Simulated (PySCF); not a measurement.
These 4 structures share the formula C5H4S. The calculation used PySCF, PBE0-D3(BJ)/def2-SVP geometry optimisation, gas phase. Energies are electronic, without zero-point or thermal terms, for one conformer each. No frequencies were run at this level. Point groups hold within 0.08 Å.

Question: Rank from lowest to highest electronic energy at this level (kJ/mol).
A. `[CH:1]#[C:2][C:3](=[S:4])[CH:5]=[CH2:6]` with C2–C3–C5–C6 0°
B. `C#CC(C)=C=S`
C. `[CH:1]#[C:2]/[CH:3]=[CH:4]/[CH:5]=[S:6]` with C3–C4–C5–S6 180°
D. cyclopentadienethione (`S=C1C=CC=C1`)

Answer: D (0.0), C (150.5), A (160.4), B (165.7).

As drawn, the highest has a C≡C bond and cumulated double bonds, which the lowest lacks. Neighbours about 10 kJ/mol apart or less (C#C/C=C/C=S and C#CC(=S)C=C; C#CC(=S)C=C and C#CC(C)=C=S) can change places with a better method, another conformer or zero-point energy.

```tsv
SMILES	E (Eh)	E rel (kJ/mol)	dipole (D)	point group	A, B, C (MHz)
S=C1C=CC=C1	-590.44297	0.0	2.19	C2v	8350, 2237, 1764
C#C/C=C/C=S	-590.38566	150.5	2.93	Cs	25230, 974.8, 938.5
C#CC(=S)C=C	-590.38187	160.4	2.86	Cs	3619, 2664, 1534
C#CC(C)=C=S	-590.37986	165.7	0.97	Cs	5124, 1709, 1292
```

How do the relative energies change in single points at PBE0/pcSseg-1 (no added dispersion term) on the same geometries?

| SMILES | PBE0-D3(BJ)/def2-SVP (kJ/mol) | PBE0/pcSseg-1 (kJ/mol) | shift |
| --- | --- | --- | --- |
| S=C1C=CC=C1 | 0.0 | 0.0 | 0.0 |
| C#C/C=C/C=S | 150.5 | 134.9 | -15.6 |
| C#CC(=S)C=C | 160.4 | 147.5 | -12.9 |
| C#CC(C)=C=S | 165.7 | 155.9 | -9.8 |

Each column counts from its own lowest isomer. The order is unchanged; the largest shift is 15.6 kJ/mol.

Wall-clock times with 10 atoms in the input: PBE0/pcSseg-1 NMR shielding (4 runs), 11 to 20 s each; PBE0-D3(BJ)/def2-SVP geometry optimisation (4 runs), 20 to 70 s each. They ran on one thread (processor not recorded). The times give a sense of scale, and aren't a controlled comparison.
